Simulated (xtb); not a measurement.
The xtb input:
```
$ xtb mol.xyz --gfn 2 --chrg -1 --uhf 1 --json

# file mol.xyz
8

C     -0.00063425    -0.00460240     0.76069610
C      0.00063425     0.00460240    -0.76069610
H      0.00531742     1.01117798     1.14976058
H     -0.88580270    -0.51053241     1.13981086
H      0.87762477    -0.52140267     1.14121540
H     -0.00531742    -1.01117798    -1.14976058
H     -0.87762477     0.52140267    -1.14121540
H      0.88580270     0.51053241    -1.13981086
```

This is ethane with an extra electron that it doesn't bind: the electron's orbital lies at +10.7 eV, and only the method's minimal basis holds it on the molecule. The results describe this artificial state, not a stable anion.

Question: What does this run give for the partial charges in atom order, total energy?

Answer: 
```json
{
  "partial_charges_in_atom_order": "C1 -0.15, C2 -0.15, H3 -0.12, H4 -0.12, H5 -0.12, H6 -0.12, H7 -0.12, H8 -0.12",
  "total_energy": "-7.0688 Eh"
}
```
